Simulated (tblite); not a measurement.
C3H6NO (doublet state).
SMILES with atom numbers: `[CH3:1]/[N:2]=[CH:3]\[CH2:4][O:5]` (hydrogens: H6, H7, H8 on C1; H9 on C3; H10, H11 on C4)

The geometry is computed with GFN2-xTB (gas phase). This method treats the open shell by occupation alone, without spin polarisation.

Q: What internal coordinates does the optimisation give?

A: 
```
          bond  length (pm)
         C1–N2        140.3
         N2=C3        124.2
         C3–C4        154.4
         C4–O5        131.8
  C1–H6, C1–H7        108.9
         C1–H8        113.2
         C3–H9        108.1
C4–H10, C4–H11        111.3
```

Bonds in one row agree within 1 pm and their mean is given. A selection of angles:
```
     angle  degrees
  N2–C1–H6    110.0
  N2–C1–H8    107.0
  H6–C1–H7    109.7
  C1–N2–C3    125.2
  N2–C3–C4    124.9
  N2–C3–H9    119.9
  C4–C3–H9    115.2
  C3–C4–O5    115.5
 C3–C4–H10    102.9
 O5–C4–H10    113.1
H10–C4–H11    108.3
```

Dihedral angles: C1–N2–C3–C4 0° (synperiplanar); N2–C3–C4–O5 0° (synperiplanar).

Of the pairs four or more bonds apart, O5···H8 is among the closest relative to their van der Waals radii: 1.63 Å, 60 % of the sum of Bondi's values. N2 (nitrogen bonded to 2 C) is bent (angle 125.2°). C3 (carbon bonded to C, N and H) is planar (angles 124.9°, 119.9° and 115.2°, sum 360.0°, 0.00 Å off the plane of its three neighbours). The 2 C–N bonds span 1.242 Å (N2=C3, drawn double) to 1.403 Å (C1–N2, drawn single), a spread of 0.161 Å. The 5 heavy atoms lie in one plane (0.001 Å rms).

Point group: Cs (tolerance 0.08 Å). Its GFN2-xTB frequencies are all real (lowest 139 cm⁻¹). 3 starts were optimised and ended at 0.00, 8.38 and 8.43 kcal/mol (GFN2-xTB); the lowest of these is shown.

One conformer stands for the species.

Wall-clock times with 11 atoms in the input: GFN2-xTB harmonic vibrations run, 0.18 s; GFN2-xTB geometry optimisation, 0.28 s. They ran on one thread of Arm Neoverse V1. Each time covers all that its run computed. The hosts were shared, so the times are rough.
